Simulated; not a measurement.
Job for the program: R-wB97M-V/def2-TZVPPD on CH2O (SMILES C=O) with ghost functions, monomers drawn apart or pushed together. Files ending in .json are basis or fitting sets from the Basis Set Exchange.

Input:
```yaml
crystal:
  periodic: [false, false, false]
  atoms:
    - {symbol: C, position_ang: [0.49125447, -0.57724568, 0.39054414]}
    - {symbol: O, position_ang: [0.43459162, 0.47642369, 0.96143741]}
    - {symbol: H, position_ang: [0.72649524, -0.64477595, -0.68852333]}
    - {symbol: H, position_ang: [0.31122916, -1.53524066, 0.91435498]}
basis:
  gaussian:
    orbitals: def2-TZVPPD.json
    ghost_atoms:
      - {symbol: Ge, position_ang: [-0.53462254, 0.05701893, 5.39062502]}
      - {symbol: H, position_ang: [-0.86779705, -0.27013616, 6.85884633]}
      - {symbol: H, position_ang: [-0.51658334, -1.26362399, 4.60257015]}
      - {symbol: H, position_ang: [0.84454319, 0.72336144, 5.32670617]}
      - {symbol: H, position_ang: [-1.61316022, 0.98926774, 4.82735990]}
hamiltonian:
  xc: {name: wB97M-V}
scf: {lower_state_search: off}
```

Output:

```
WARN dft: RAYON_NUM_THREADS=1 ignored (pool sized by the plan → 1); use --threads N
Functional definition: wB97M-V
these checks for a lower state are left out or cut short: stability, starts, cluster_reference, orbital_swaps, neighbouring_geometries, increment
integrals: 0.17 GiB planned
1052 factors; their error is unknown
integrals: 0.21 GiB planned
315 factors; integrals over basis functions are off by at most 3.6e-5 eV
mean field: 1.25 GiB planned
mean field evaluation 1: about -3113.3319 eV, gradient 3.9e1 eV
mean field evaluation 2: about -3111.4148 eV, gradient 5.4e1 eV
mean field evaluation 4: about -3115.9648 eV, gradient 1.3e0 eV
mean field evaluation 8: about -3115.9665 eV, gradient 4.0e-1 eV
mean field evaluation 16: about -3115.9667 eV, gradient 8.8e-6 eV
mean field -3115.96666100 eV, -114.5096627137 hartree, gradient 8.8e-6 eV, S^2 0.000000; 0 other end points of the search recorded, 0 dependent functions left out
reference -3115.96670883 eV, -114.5096644716 hartree; 8, 8 occupied and 225, 225 virtual orbitals, 1052 factors
Total energy: -3115.96670883 eV, -114.5096644716 hartree
Checks for a lower state left out: stability, starts, cluster_reference, orbital_swaps, neighbouring_geometries, increment
```

Self-consistency was reached.

Cost: roughly 6 core-seconds.
